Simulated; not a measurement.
Input file for the program: R-PBE0/def2-TZVPPD on F2H2 (a complex), monomers drawn apart or pushed together. Files ending in .json are basis or fitting sets from the Basis Set Exchange.

Input:
```yaml
crystal:
  periodic: [false, false, false]
  atoms:
    - {symbol: F, position_ang: [-0.08442001, 0.71660412, -0.14915627]}
    - {symbol: H, position_ang: [-0.04780698, 0.55089004, 0.76703706]}
    - {symbol: F, position_ang: [0.60955384, -0.49948803, 3.76925930]}
    - {symbol: H, position_ang: [1.28443326, -1.13625961, 3.76657673]}
basis:
  gaussian:
    orbitals: def2-TZVPPD.json
hamiltonian:
  xc: {name: PBE0}
scf: {lower_state_search: off}
```

Program output:

```
WARN dft: RAYON_NUM_THREADS=2 ignored (pool sized by the plan → 2); use --threads N
Functional definition: PBE0
these checks for a lower state are left out or cut short: stability, starts, cluster_reference, orbital_swaps, neighbouring_geometries, increment
integrals: 0.02 GiB planned
512 factors; their error is unknown
mean field: 0.23 GiB planned
mean field evaluation 1: about -5461.1416 eV, gradient 4.4e1 eV
mean field evaluation 2: about -5457.7044 eV, gradient 6.8e1 eV
mean field evaluation 4: about -5463.8714 eV, gradient 2.2e-1 eV
mean field evaluation 8: about -5463.8902 eV, gradient 1.6e-2 eV
mean field -5463.89019358 eV, -200.7942610562 hartree, gradient 5.2e-6 eV, S^2 0.000000; 0 other end points of the search recorded, 0 dependent functions left out
reference -5463.89023692 eV, -200.7942626488 hartree; 10, 10 occupied and 104, 104 virtual orbitals, 512 factors
Total energy: -5463.89023692 eV, -200.7942626488 hartree
Checks for a lower state left out: stability, starts, cluster_reference, orbital_swaps, neighbouring_geometries, increment
```

The run converged.

Cost: very roughly 0.7 core-seconds.
